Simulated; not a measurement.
## A geometry optimisation of C2HO2− with BLYP-D3(BJ)/def2-SVPD

The starting geometry of this gas-phase singlet was optimised with GFN2-xTB.

```yaml
atoms:
  - { symbol: C, position_ang: [-0.8137, -0.1947, 0.0542] }
  - { symbol: C, position_ang: [0.3672, -0.6612, 0.6030] }
  - { symbol: O, position_ang: [1.5389, -0.5465, 0.9084] }
  - { symbol: O, position_ang: [-0.6223, -1.4912, 0.9736] }
  - { symbol: H, position_ang: [-0.9964, -0.5475, -0.9761] }
```

Predict what it relaxes into with BLYP-D3(BJ)/def2-SVPD.

A bond breaks, leaving `[CH]C(=O)[O-]`. Contacts that open: C1–O4 (1.60 → 1.90 Å).

The energy falls by 0.27 eV over 13 steps:

| step | E − E(last) (eV) |
| --- | --- |
| 1 | 0.267 |
| 2 | 0.148 |
| 4 | 0.060 |
| 5 | 0.017 |
| 6 | 0.001 |
| 8 | 0.000 |
| 9 | 0.000 |
| 10 | 0.000 |
| 12 | 0.000 |
| 13 | 0.000 |

Final geometry (Å):

```xyz
5

C    -0.8363   -0.0669   -0.0005
C     0.2951   -0.6897    0.6411
O     1.5128   -0.5469    0.8486
O    -0.5614   -1.5979    1.0851
H    -0.9366   -0.5397   -1.0113
```

Frequencies at the end are all real (lowest 272 cm⁻¹). Run with an electronic-structure code, 61 s on 1 thread of AMD EPYC (Zen 3), with other jobs on the host.
